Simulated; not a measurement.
# Volume per atom (Å³)

A. V (bcc, Im-3m)
B. Nb (bcc, Im-3m)
C. Ta (bcc, Im-3m)

Plane-wave PAW calculations with the program, its PAW set soft_1. Each column's cells are at rest at that level. No structure search was made; lower ones may exist.

```
cell    PBE  r2SCAN (own geometry)
----  -----  ---------------------
A     13.48                      …
B     18.15                  18.05
C     18.31                  18.07
```

Q: Complete the blanks.

A: 
- A, r2SCAN (own geometry): 13.31
